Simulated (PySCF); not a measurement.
# HNC (hydrogen isocyanide) at 6 levels

Aim: a comparison of 6 runs (B3LYP/STO-3G, M06-2X/STO-3G, PBE0/STO-3G, UMP2/STO-3G, CISD/STO-3G, UCCSD(T)/STO-3G) of HNC (hydrogen isocyanide). 

The results are computed with PySCF 2.14.0.

18 further runs of the same task are left out: 7 that didn't finish, 11 set aside as unsound or not needed.

## 1. The structure to begin with

The species is HNC (3 atoms), meant as a singlet with charge 0. SMILES: `[C-]#[NH+]`. The C1–N2 distance was set to 2.548 Å, away from the relaxed value. At this shape a bond of the SMILES string is far longer than usual.

Bond lengths: N2–H3 0.998 Å. A long bond or contact: C1–N2 2.548 Å.

## 2. The energy at B3LYP/STO-3G (run 1)

calc.py reads:

```python
from pyscf import gto, dft

molecule = gto.Mole()
molecule.atom = '''
C     -2.653453     3.759153    -1.028087
N      0.057221    -0.080219     0.022242
H      1.117679    -1.584724     0.432936
'''
molecule.charge = 0
molecule.unit = 'bohr'
molecule.verbose = 4
molecule.basis = 'sto-3g'
molecule.max_memory = 1860
molecule.spin = 0
molecule.build()

calc0 = dft.RKS(molecule)
calc0.xc = 'b3lyp'
calc0.grids.level = 5
calc0.conv_tol = 1e-10
calc0.kernel()
if not calc0.converged:
    calc0 = calc0.newton().run(calc0.mo_coeff, calc0.mo_occ)

energy = calc0.e_tot
print('Final energy', energy)
```

The run is started by

```
OMP_NUM_THREADS=1 python calc.py
```

The log of the run:

```text
PySCF version 2.14.0

[... 113 lines left out ...]
SCF not converged.
SCF energy = -91.6840365293604
[... 53 lines left out ...]
converged SCF energy = -91.6840365318253
Final energy -91.68403653182529
```

Run time: 3.9 s. Hardware: 1 thread of Arm Neoverse V1, shared host; peak memory 0.18 GiB.

## 3. The energy at M06-2X/STO-3G (run 2)

input.py reads:

```python
from pyscf import gto, dft

mol = gto.M(
    atom='''
C     -1.404147     1.989258    -0.544040
N      0.030280    -0.042450     0.011770
H      0.591450    -0.838600     0.229100
''',
    max_memory=1860,
    verbose=4,
    basis='sto-3g',
)

mf = dft.RKS(mol)
mf.xc = 'm06-2x'
mf.grids.level = 5
mf.conv_tol = 1e-10
mf.kernel()
if not mf.converged:
    mf = mf.newton().run(mf.mo_coeff, mf.mo_occ)

etot = mf.e_tot
print(f'total energy: {etot:.8f} hartree')
```

The run is started by

```
OMP_NUM_THREADS=1 python input.py
```

The log of the run:

```text
PySCF version 2.14.0

[... 104 lines left out ...]
converged SCF energy = -91.6127899277702
total energy: -91.61278993 hartree
```

It took 3.6 s on 1 thread of Arm Neoverse V1, shared host; peak memory 0.16 GiB.

Runs 3 to 4 aren't shown in full; the table further down has their settings and results.

## 4. The energy at CISD/STO-3G (run 5)

calc.py reads:

```python
from pyscf import gto, ci

mol = gto.M(
    atom='''
C     -2.653453     3.759153    -1.028087
N      0.057221    -0.080219     0.022242
H      1.117679    -1.584724     0.432936
''',
    charge=0,
    basis='sto-3g',
    spin=0,
    verbose=3,
    unit='bohr',
    max_memory=1860,
)

hf = mol.RHF()
hf.conv_tol = 1e-10
hf.kernel()
if not hf.converged:
    hf = hf.newton().run(hf.mo_coeff, hf.mo_occ)

cisd = ci.CISD(hf, frozen=2)
cisd.kernel()
e_final = cisd.e_tot
print(f'total energy: {e_final:.8f} hartree')
```

The run is started by

```
OMP_NUM_THREADS=1 python calc.py
```

The log of the run:

```text
converged SCF energy = -90.9552486884754
E(RCISD) = -91.39626566416229  E_corr = -0.4410169756868628
total energy: -91.39626566 hartree
```

It took 0.78 s on 1 thread of Arm Neoverse V1, shared host; peak memory 0.12 GiB.

## 5. The energy at UCCSD(T)/STO-3G (run 6)

run.py reads:

```python
from pyscf import gto, scf, cc

system = gto.M(
    atom=[
    ('C', (-1.404147, 1.989258, -0.544040)),
    ('N', (0.030280, -0.042450, 0.011770)),
    ('H', (0.591450, -0.838600, 0.229100)),
],
    charge=0,
    verbose=3,
    max_memory=1860,
    basis='sto-3g',
)

calc0 = scf.UHF(system)
calc0.conv_tol = 1e-10
calc0.kernel()
if not calc0.converged:
    calc0 = calc0.newton().run(calc0.mo_coeff, calc0.mo_occ)
for _ in range(3):
    mo, _, stable, _ = calc0.stability(return_status=True)
    if stable:
        break
    calc0.kernel(calc0.make_rdm1(mo, calc0.mo_occ))

mycc = cc.CCSD(calc0, frozen=2)
mycc.kernel()
e_t = mycc.ccsd_t()
e_final = mycc.e_tot + e_t
print('Final energy', e_final)
```

The run is started by

```
OMP_NUM_THREADS=1 python run.py
```

The log of the run:

```text
SCF not converged.
SCF energy = -90.9552467627502 after 50 cycles  <S^2> = 1.0435312e-06  2S+1 = 1.0000021
converged SCF energy = -90.9552487266202  <S^2> = 6.0573768e-12  2S+1 = 1
<class 'pyscf.soscf.newton_ah.SecondOrderUHF'> wavefunction has an internal instability

WARN: Newton solver expects mo_coeff with mo_occ as initial guess but mo_occ is not found in the arguments.
      The given argument is treated as density matrix.

converged SCF energy = -91.4598115091495  <S^2> = 2.0090213  2S+1 = 3.0060082
<class 'pyscf.soscf.newton_ah.SecondOrderUHF'> wavefunction is stable in the internal stability analysis
E(UCCSD) = -91.50110536760148  E_corr = -0.04129385845194488
UCCSD(T) correction = -6.66578630984331e-05
Final energy -91.50117202546458
```

It took 1.1 s on 1 thread of Arm Neoverse V1, shared host; peak memory 0.12 GiB.

## 6. The series

| run | level | integration grid | frozen core orbitals | energy (Eh) | dipole moment (D) of the reference | HOMO energy (eV) | LUMO energy (eV) | wall time |
| --- | --- | --- | --- | --- | --- | --- | --- | --- |
| 1 | B3LYP/STO-3G | 5 | – | -91.684037 | 0.29 | -2.43 | -0.85 | 3.9 s |
| 2 | M06-2X/STO-3G | 5 | – | -91.612790 | 0.54 | -3.15 | 0.32 | 3.6 s |
| 3 | PBE0/STO-3G | 5 | – | -91.556508 | 0.35 | -2.48 | -0.62 | 7.8 s |
| 4 | UMP2/STO-3G | – | 2 | -91.483091 | 1.79 | -8.19 | 7.41 | 0.86 s |
| 5 | CISD/STO-3G | – | 2 | -91.396266 | 0.90 | -3.49 | 2.54 | 0.78 s |
| 6 | UCCSD(T)/STO-3G | – | 2 | -91.501172 | 1.79 | -8.19 | 7.41 | 1.1 s |

## 7. Outcome

| quantity | value |
| --- | --- |
| run 6: total energy | -91.50117 Eh |
| run 6: dipole moment (Hartree–Fock density) | 1.79 D |
| run 6: HOMO energy (Hartree–Fock orbitals) | -8.19 eV |
| run 6: LUMO energy (Hartree–Fock orbitals) | 7.41 eV |
| run 6: HOMO–LUMO gap (Hartree–Fock orbitals) | 15.60 eV |
| run 6: correlation energy (2 core orbitals frozen) | -41.4 mEh |
| run 6: (T) correction | -0.07 mEh |
| run 6: ⟨S²⟩ of the reference determinant | 2.009 |
| run 6: T1 diagnostic | 0.005 |

**Reading.** Over runs 1, 2, 3 the dipole moment (its size) runs from 0.29 D (B3LYP/STO-3G) to 0.54 D (M06-2X/STO-3G). Over runs 1, 2, 3 the HOMO–LUMO gap runs from 1.59 eV (B3LYP/STO-3G) to 3.47 eV (M06-2X/STO-3G). Totals of different functionals can't be ranked against each other. In runs 1, 2, 3, 4, 5, 6 the basis is minimal, so the values are rough. In runs 1, 2, 3, 5 a closed-shell determinant meets a far-stretched bond, which it describes badly. Spin contamination of the reference: run 4 ⟨S²⟩ = 2.01, run 6 ⟨S²⟩ = 2.01. Where it is this large, the reference is a mixture of spin states, and values that rest on it are in doubt. All runs together took 18 s, the longest 7.8 s.
